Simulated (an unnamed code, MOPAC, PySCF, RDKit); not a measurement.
Complex: HF (SMILES F) (first 2 atoms) with CH4 (SMILES C); geometry from B3LYP-D3(BJ)/def2-TZVP, rigid monomers moved along the line of their centres of mass till H2···C3 is 2.06 Å.
(charge 0, multiplicity 1):
```xyz
7

F     -0.30931    -0.02403    -0.31729
H     -0.24904    -0.01130     0.60756
C     -0.06041    -0.03157     2.66257
H     -0.26368     0.98480     2.32277
H      0.01701    -0.02495     3.74823
H     -0.87527    -0.69731     2.37568
H      0.88250    -0.38777     2.24662
```

```json
[
 {"level": "UFF", "interaction energy (meV)": "1190.5", "minus CCSD(T)/CBS(aug-cc-pVDZ, aug-cc-pVTZ)": "1247.9", "cost": "-"},
 {"level": "PM3", "interaction energy (meV)": "-9.1", "minus CCSD(T)/CBS(aug-cc-pVDZ, aug-cc-pVTZ)": "48.3", "cost": "-"},
 {"level": "PM6", "interaction energy (meV)": "42.8", "minus CCSD(T)/CBS(aug-cc-pVDZ, aug-cc-pVTZ)": "100.2", "cost": "-"},
 {"level": "HF/6-31G*", "interaction energy (meV)": "78.2", "minus CCSD(T)/CBS(aug-cc-pVDZ, aug-cc-pVTZ)": "135.6", "cost": "-"},
 {"level": "HF/6-31G* (no counterpoise)", "interaction energy (meV)": "42.4", "minus CCSD(T)/CBS(aug-cc-pVDZ, aug-cc-pVTZ)": "99.8", "cost": "-"},
 {"level": "PBE-D3(BJ)/def2-TZVPPD", "interaction energy (meV)": "-83.6", "minus CCSD(T)/CBS(aug-cc-pVDZ, aug-cc-pVTZ)": "-26.2", "cost": "×1"},
 {"level": "BP86/6-31G* (no counterpoise)", "interaction energy (meV)": "-25.6", "minus CCSD(T)/CBS(aug-cc-pVDZ, aug-cc-pVTZ)": "31.8", "cost": "-"},
 {"level": "r2SCAN-D3(BJ)/def2-TZVPPD", "interaction energy (meV)": "-84.5", "minus CCSD(T)/CBS(aug-cc-pVDZ, aug-cc-pVTZ)": "-27.1", "cost": "×2"},
 {"level": "r2SCAN-D4/def2-TZVPPD", "interaction energy (meV)": "-82.7", "minus CCSD(T)/CBS(aug-cc-pVDZ, aug-cc-pVTZ)": "-25.3", "cost": "×2"},
 {"level": "B3LYP/3-21G (no counterpoise)", "interaction energy (meV)": "-75.0", "minus CCSD(T)/CBS(aug-cc-pVDZ, aug-cc-pVTZ)": "-17.6", "cost": "-"},
 {"level": "B3LYP/6-31G*", "interaction energy (meV)": "10.2", "minus CCSD(T)/CBS(aug-cc-pVDZ, aug-cc-pVTZ)": "67.6", "cost": "-"},
 {"level": "B3LYP/def2-TZVPPD", "interaction energy (meV)": "-19.8", "minus CCSD(T)/CBS(aug-cc-pVDZ, aug-cc-pVTZ)": "37.5", "cost": "×1"},
 {"level": "PBE0/def2-TZVPPD", "interaction energy (meV)": "-55.8", "minus CCSD(T)/CBS(aug-cc-pVDZ, aug-cc-pVTZ)": "1.6", "cost": "×1"},
 {"level": "PBE0-D3(BJ)/def2-TZVPPD", "interaction energy (meV)": "-75.3", "minus CCSD(T)/CBS(aug-cc-pVDZ, aug-cc-pVTZ)": "-17.9", "cost": "×1"},
 {"level": "wB97M-V/def2-TZVPPD", "interaction energy (meV)": "-58.3", "minus CCSD(T)/CBS(aug-cc-pVDZ, aug-cc-pVTZ)": "-0.9", "cost": "×3"},
 {"level": "MP2/6-31G*", "interaction energy (meV)": "47.6", "minus CCSD(T)/CBS(aug-cc-pVDZ, aug-cc-pVTZ)": "105.0", "cost": "-"},
 {"level": "SCS-MP2/aug-cc-pVTZ", "interaction energy (meV)": "-18.7", "minus CCSD(T)/CBS(aug-cc-pVDZ, aug-cc-pVTZ)": "38.7", "cost": "-"},
 {"level": "CCSD/aug-cc-pVDZ", "interaction energy (meV)": "-3.1", "minus CCSD(T)/CBS(aug-cc-pVDZ, aug-cc-pVTZ)": "54.3", "cost": "-"},
 {"level": "CCSD(T)/aug-cc-pVDZ", "interaction energy (meV)": "-13.0", "minus CCSD(T)/CBS(aug-cc-pVDZ, aug-cc-pVTZ)": "44.4", "cost": "×4"},
 {"level": "CCSD(T)/CBS(aug-cc-pVDZ, aug-cc-pVTZ)", "interaction energy (meV)": "-57.4", "minus CCSD(T)/CBS(aug-cc-pVDZ, aug-cc-pVTZ)": "0.0", "cost": "×50*"}
]
```

 The comparison column counts from a level with limits of its own.

The rows run from -84.5 (r2SCAN-D3(BJ)/def2-TZVPPD) to 1190.5 meV (UFF). The dispersion term adds -19.5 in PBE0-D3(BJ). The 3 functionals in def2-TZVPPD without D3 or D4 span 38.4, from wB97M-V to B3LYP.

Counterpoise-corrected where a basis set is named; no monomer relaxation. Rows marked so take none. RDKit's UFF carries no charges.

Correlated levels freeze the cores. CBS(a, b) extrapolates the correlation energy as X⁻³ and adds the Hartree–Fock energy of set b. Rows in 3-21G, 6-31G* carry no dispersion term and start afresh at each structure (6-31G* with six Cartesian d functions). MP2/6-31G* freezes PySCF's default core. The state that PM3, PM6 reach isn't checked.

Programs: unnamed code (Gaussian orbitals); MOPAC for PM3, PM6 (differences of heats of formation); PySCF for 3-21G rows, 6-31G* rows, the dispersion terms; RDKit for the force fields.

Costs are rough ratios of core time to PBE/def2-TZVPPD (about 3 s over the structures, on one shared machine); a dash marks a level with no comparable run of its own. A star marks coupled-cluster runs past 200 virtual orbitals, where the program's memory plan changes under this machine's limit, so their costs aren't comparable with smaller runs.

The unnamed code is a first-principles code.
